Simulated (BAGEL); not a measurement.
# C3H6 (propene), step by step

We compute a single-point energy (HF/cc-pVDZ), then a single-point energy (NEVPT2(2,2)/cc-pVDZ), then a single-point energy (CASPT2(2,2)/cc-pVDZ) of C3H6 (propene). 

The calculation is run with BAGEL 1.2.2.

1 further run of the same task is left out (set aside as unsound or not needed).

**1. Starting point**

C3H6: 9 atoms, total charge 0, spin state singlet. SMILES: `C=CC`. The C1–H4 distance was set to 2.498 Å, away from the relaxed value. At this shape a bond of the SMILES string is far longer than usual.

Bond lengths: C1–C2 1.325 Å, C2–C3 1.490 Å, C1–H5 1.084 Å, C2–H6 1.088 Å, C3–H7 1.095 Å, C3–H8 1.095 Å, C3–H9 1.092 Å. Angles: C1–C2–C3 125.1°, C1–C2–H6 118.7°, C3–C2–H6 116.2°, C2–C1–H5 121.6°, C2–C3–H7 111.0°, C2–C3–H8 111.0°, C2–C3–H9 111.5°, H7–C3–H8 106.6°, H7–C3–H9 108.3°, H8–C3–H9 108.3°.

**2. The energy at HF/cc-pVDZ (density fitting with svp-jkfit) (run 1)**

File input.json:

```json
{ "bagel" : [

{
  "title" : "molecule",
  "basis" : "cc-pvdz.json",
  "df_basis" : "svp-jkfit",
  "angstrom" : true,
  "geometry" : [
    { "atom" : "C", "xyz" : [   -0.173407,    1.010907,   -1.513054 ] },
    { "atom" : "C", "xyz" : [    1.113593,    0.723107,   -1.380254 ] },
    { "atom" : "C", "xyz" : [    1.700893,   -0.086793,   -0.276454 ] },
    { "atom" : "H", "xyz" : [   -1.864800,    0.202700,    0.137400 ] },
    { "atom" : "H", "xyz" : [   -0.539507,    1.606607,   -2.341054 ] },
    { "atom" : "H", "xyz" : [    1.812993,    1.098307,   -2.125154 ] },
    { "atom" : "H", "xyz" : [    2.217593,   -0.968493,   -0.668554 ] },
    { "atom" : "H", "xyz" : [    2.446393,    0.490207,    0.279946 ] },
    { "atom" : "H", "xyz" : [    0.934093,   -0.422293,    0.424446 ] }
  ]
},
{
  "title" : "hf"
},
{
  "title" : "print",
  "file" : "orbitals.molden",
  "orbitals" : true
}

]}
```

The basis set cc-pVDZ is read from a file made from the Basis Set Exchange's data (not shown).

The run is started by

```bash
BAGEL_NUM_THREADS=1 BAGEL input.json > input.out
```

The program printed:

```text
* using 1 threads per process

  ===============================================================
  ===============================================================

  *** Geometry ***

  { "atom" : "C", "xyz" : [     -0.327692,      1.910337,     -2.859258 ] },
  { "atom" : "C", "xyz" : [      2.104386,      1.366474,     -2.608302 ] },
  { "atom" : "C", "xyz" : [      3.214222,     -0.164015,     -0.522422 ] },
  { "atom" : "H", "xyz" : [     -3.523961,      0.383047,      0.259648 ] },
  { "atom" : "H", "xyz" : [     -1.019520,      3.036047,     -4.423951 ] },
  { "atom" : "H", "xyz" : [      3.426060,      2.075499,     -4.015959 ] },
  { "atom" : "H", "xyz" : [      4.190643,     -1.830187,     -1.263384 ] },
  { "atom" : "H", "xyz" : [      4.623013,      0.926357,      0.529021 ] },
  { "atom" : "H", "xyz" : [      1.765180,     -0.798018,      0.802087 ] },

  Number of auxiliary basis functions:      333

  Since a DF basis is specified, we compute 2- and 3-index integrals:
    o Being stored without compression. Storage requirement is 0.014 GB

  Number of basis functions:       72
  Number of electrons      :       24

    * METHOD: MOLECULE                             0.06

  *** RHF ***

  === Nuclear Repulsion ===
    68.2521298586

      * DIIS with orbital gradients will be used.

  === RHF iteration (cc-pvdz.json) ===
      0       -116.68512728          0.01777803           0.01
      1       -116.80271012          0.01075822           0.01
      2       -116.84930681          0.00242633           0.01
      3       -116.85275110          0.00118879           0.01
      4       -116.85340983          0.00028889           0.01
      5       -116.85349598          0.00012336           0.01
      6       -116.85351258          0.00006350           0.01
      7       -116.85351662          0.00001297           0.01
      8       -116.85351679          0.00000399           0.01
      9       -116.85351680          0.00000128           0.01
     10       -116.85351680          0.00000037           0.01
     11       -116.85351680          0.00000011           0.01
     12       -116.85351680          0.00000004           0.01
     13       -116.85351680          0.00000002           0.01
     14       -116.85351680          0.00000001           0.01
    * SCF iteration converged.

    * Permanent dipole moment:
           (   -0.938284,    -0.183267,     0.507833) a.u.

    * METHOD: HF                                   0.16

    * METHOD: PRINT                                0.01

  ===============================================================
```

It took 0.38 s on 1 thread of AMD EPYC 9R45 (Zen 5), shared host; peak memory 0.15 GiB.

**3. A single-point energy at NEVPT2(2,2)/cc-pVDZ (density fitting with svp-jkfit) (run 2)**

File input.json:

```json
{ "bagel": [

{
  "title": "molecule",
  "basis": "cc-pvdz.json",
  "df_basis": "svp-jkfit",
  "angstrom": "true",
  "geometry": [
    { "atom": "C", "xyz": [   -0.173407,    1.010907,   -1.513054 ] },
    { "atom": "C", "xyz": [    1.113593,    0.723107,   -1.380254 ] },
    { "atom": "C", "xyz": [    1.700893,   -0.086793,   -0.276454 ] },
    { "atom": "H", "xyz": [   -1.864800,    0.202700,    0.137400 ] },
    { "atom": "H", "xyz": [   -0.539507,    1.606607,   -2.341054 ] },
    { "atom": "H", "xyz": [    1.812993,    1.098307,   -2.125154 ] },
    { "atom": "H", "xyz": [    2.217593,   -0.968493,   -0.668554 ] },
    { "atom": "H", "xyz": [    2.446393,    0.490207,    0.279946 ] },
    { "atom": "H", "xyz": [    0.934093,   -0.422293,    0.424446 ] }
  ]
},
{
  "title": "hf"
},
{
  "title": "nevpt2",
  "nstate": 1,
  "nact": 2,
  "nclosed": 11,
  "active": [12, 13],
  "maxiter": 200,
  "natocc": "true",
  "ncore": 3
},
{
  "title": "print",
  "file": "orbitals.molden",
  "orbitals": "true"
}

]}
```

The basis set cc-pVDZ is read from a file made from the Basis Set Exchange's data (not shown).

The run is started by

```bash
BAGEL_NUM_THREADS=1 BAGEL input.json > input.out
```

The program printed:

```text
* using 1 threads per process

  ===============================================================
  ===============================================================

  *** Geometry ***

  { "atom" : "C", "xyz" : [     -0.327692,      1.910337,     -2.859258 ] },
  { "atom" : "C", "xyz" : [      2.104386,      1.366474,     -2.608302 ] },
  { "atom" : "C", "xyz" : [      3.214222,     -0.164015,     -0.522422 ] },
[... 5 lines of this table left out ...]
  { "atom" : "H", "xyz" : [      1.765180,     -0.798018,      0.802087 ] },

  Number of auxiliary basis functions:      333

  Since a DF basis is specified, we compute 2- and 3-index integrals:
    o Being stored without compression. Storage requirement is 0.014 GB

[... 18 lines left out ...]
    * SCF iteration converged.
[... 1 line left out ...]
    * Permanent dipole moment:
[... 28 lines left out ...]
    * Second-order optimization converged. *

     guess   0:   closed 1.                   open ..

  === FCI iteration ===

      0  0      -116.84089203     9.37e-02      0.00
      1  0      -116.94190294     1.27e-02      0.00
      2  0 *    -116.94354947     5.04e-16      0.00

     * ci vector, state   0, <S^2> = 0.0000
       2.     0.8765079536
       .2    -0.4813873775

  === DF-NEVPT2 calculation ===

    * 3-index integral transformation done
    * assembly done

      NEVPT2 correlation energy:   -0.3898206838      0.06

          (+0)     -0.3429828302
          (+0)'    -0.0086517929
          (+1)     -0.0100322244
          (+1)'    -0.0000000000
          (+2)     -0.0001772288
          (-1)     -0.0269863048
          (-1)'     0.0000000000
          (-2)     -0.0009903026

      NEVPT2 total energy:       -117.3333701529

    * METHOD: NEVPT2                               0.59

    * METHOD: PRINT                                0.01

  ===============================================================
```

Run time: 0.98 s. Hardware: 1 thread of AMD EPYC 9R45 (Zen 5), shared host; peak memory 0.15 GiB.

**4. A single-point energy at CASPT2(2,2)/cc-pVDZ (density fitting with svp-jkfit) (run 3)**

File calc.json:

```json
{ "bagel": [

{
  "title": "molecule",
  "basis": "cc-pvdz.json",
  "df_basis": "svp-jkfit",
  "angstrom": true,
  "geometry": [
    { "atom": "C", "xyz": [   -0.173407,    1.010907,   -1.513054 ] },
    { "atom": "C", "xyz": [    1.113593,    0.723107,   -1.380254 ] },
    { "atom": "C", "xyz": [    1.700893,   -0.086793,   -0.276454 ] },
    { "atom": "H", "xyz": [   -1.864800,    0.202700,    0.137400 ] },
    { "atom": "H", "xyz": [   -0.539507,    1.606607,   -2.341054 ] },
    { "atom": "H", "xyz": [    1.812993,    1.098307,   -2.125154 ] },
    { "atom": "H", "xyz": [    2.217593,   -0.968493,   -0.668554 ] },
    { "atom": "H", "xyz": [    2.446393,    0.490207,    0.279946 ] },
    { "atom": "H", "xyz": [    0.934093,   -0.422293,    0.424446 ] }
  ]
},
{ "title": "hf", "charge": 0 },
{ "title": "casscf", "nstate": 1, "nact": 2, "nclosed": 11, "charge": 0, "active": [12, 13], "maxiter": 200, "natocc": true },
{ "title": "print", "file": "orbitals.molden", "orbitals": true },
{ "title": "smith", "method": "caspt2", "ms": true, "xms": true, "sssr": true, "shift": 0.2, "shift_imag": true, "ncore": 3 }

]}
```

The basis set cc-pVDZ is read from a file made from the Basis Set Exchange's data (not shown).

The run is started by

```bash
BAGEL_NUM_THREADS=1 BAGEL calc.json > calc.out
```

The program printed:

```text
* using 1 threads per process

  ===============================================================
  ===============================================================

  *** Geometry ***

  { "atom" : "C", "xyz" : [     -0.327692,      1.910337,     -2.859258 ] },
  { "atom" : "C", "xyz" : [      2.104386,      1.366474,     -2.608302 ] },
  { "atom" : "C", "xyz" : [      3.214222,     -0.164015,     -0.522422 ] },
[... 5 lines of this table left out ...]
  { "atom" : "H", "xyz" : [      1.765180,     -0.798018,      0.802087 ] },

  Number of auxiliary basis functions:      333

  Since a DF basis is specified, we compute 2- and 3-index integrals:
    o Being stored without compression. Storage requirement is 0.014 GB

[... 18 lines left out ...]
    * SCF iteration converged.
[... 1 line left out ...]
    * Permanent dipole moment:
[... 27 lines left out ...]
    * Second-order optimization converged. *
[... 9 lines left out ...]
     * ci vector, state   0, <S^2> = 0.0000
[... 16 lines left out ...]
    * Zeroth order energy : state  0       -0.4424038483
[... 4 lines left out ...]
       #      aibj      arbs      arbi      airj      risj      airs      arst      rist         Etot      error   time
[... 2 lines left out ...]
       0  -0.34125  -0.00129  -0.02937  -0.01129  -0.00030  -0.00893  -0.00000  -0.00000   -0.3924254  0.0006609   0.02
       1  -0.34127  -0.00130  -0.02940  -0.01132  -0.00030  -0.00902  -0.00000  -0.00000   -0.3926144  0.0000738   0.02
       2  -0.34127  -0.00130  -0.02940  -0.01132  -0.00030  -0.00902  -0.00000  -0.00000   -0.3926170  0.0000090   0.02
       3  -0.34127  -0.00130  -0.02940  -0.01132  -0.00030  -0.00902  -0.00000  -0.00000   -0.3926171  0.0000012   0.02
       4  -0.34127  -0.00130  -0.02940  -0.01132  -0.00030  -0.00902  -0.00000  -0.00000   -0.3926171  0.0000001   0.02

      ------------------------------------------------------------------------------------------------------------------

    * CASPT2 energy : state  0     -117.3388200499
        w/o shift correction       -117.3361665397
        reference weight              0.8718737811

    * METHOD: SMITH                                0.14

  ===============================================================
```

Run time: 1 s. Hardware: 1 thread of AMD EPYC 9R45 (Zen 5), shared host; peak memory 0.15 GiB.

**5. What came out**

| quantity | value |
| --- | --- |
| run 1, HF/cc-pVDZ: total energy | -116.85352 Eh |
| run 1, HF/cc-pVDZ: dipole moment | 2.75 D |
| run 1, HF/cc-pVDZ: HOMO energy | -8.89 eV |
| run 1, HF/cc-pVDZ: LUMO energy | 0.10 eV |
| run 1, HF/cc-pVDZ: HOMO–LUMO gap | 8.99 eV |
| run 2, NEVPT2(2,2)/cc-pVDZ: total energy | -117.33337 Eh |
| run 3, CASPT2(2,2)/cc-pVDZ: total energy | -117.33882 Eh |

What this shows: One bond (run 1, HF/cc-pVDZ) is far stretched, which a spin-restricted single reference describes badly; a broken-symmetry solution may lie lower.
